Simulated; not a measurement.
Coupled-cluster diagnostics for the cluster B₂H (the lowest doublet isomer of a short search).

Geometry of the doublet (PBE0-D4/def2-TZVP):

| atom | x (Å) | y (Å) | z (Å) |
| --- | --- | --- | --- |
| B1 | 0.0110 | -0.1142 | -0.0094 |
| B2 | -0.1334 | 1.3966 | 0.1151 |
| H3 | 0.1223 | -1.2824 | -0.1057 |

Correlated methods freeze 2 core orbitals. At PBE0-D4/def2-TZVP a triplet of charge 1 lies 1.91 eV below the restricted singlet at the same geometry. At PBE0-D4/def2-TZVPD a triplet of charge -1 lies 1.04 eV below the restricted singlet at the same geometry. The structure comes from a short search, and lower isomers may exist.

Geometry of the charge 0 quartet (PBE0-D4/def2-TZVP):

```xyz
3

B    -0.070   -0.040   -0.080
B     0.866    0.498    0.990
H    -0.796   -0.458   -0.909
```

Q: Estimate the CCSD(T) correlation energy, the shares of MP2 and (T), T1 and the reference's ⟨S²⟩ for: charge 0, doublet, own geometry in def2-TZVPP; charge 0, doublet, own geometry in def2-TZVPD; charge 0, quartet, own geometry in def2-TZVPP; charge 1, singlet, vertical in def2-TZVPP; charge -1, singlet, vertical in def2-TZVPD; and the rough time on 4 threads of Arm Neoverse V2 on a shared host.

A: 
| state | basis | correlation (eV) | MP2 share (%) | (T) share (%) | T1 | ⟨S²⟩ (pure) | wall time | remarks |
| --- | --- | --- | --- | --- | --- | --- | --- | --- |
| charge 0, doublet, own geometry | def2-TZVPP | -4.492 | 74.7 | 6.0 | 0.032 | 1.76 (0.75) | 1.7 s | flagged by the program, spin-contaminated |
| charge 0, doublet, own geometry | def2-TZVPD | -4.456 | 74.3 | 6.1 | 0.032 | 1.76 (0.75) | 2 s | flagged by the program, spin-contaminated |
| charge 0, quartet, own geometry | def2-TZVPP | -4.207 | 80.6 | 3.9 | 0.021 | 3.76 (3.75) | 0.5 s | – |
| charge 1, singlet, vertical | def2-TZVPP | -4.576 | 70.3 | 5.7 | 0.165 | 0.00 (0.00) | 1.7 s | large T1, restricted SCF unstable |
| charge -1, singlet, vertical | def2-TZVPD | -5.959 | 80.1 | 5.0 | 0.018 | 0.00 (0.00) | 0.8 s | restricted SCF unstable |
Customary marks for T1 are 0.02 (closed shells), 0.045 (open shells) and about 0.05 (3d metals). T1 exceeds 0.02 in 4 of 5 rows and 0.045 in 1; the higher it lies, the less the single-reference result can be trusted.
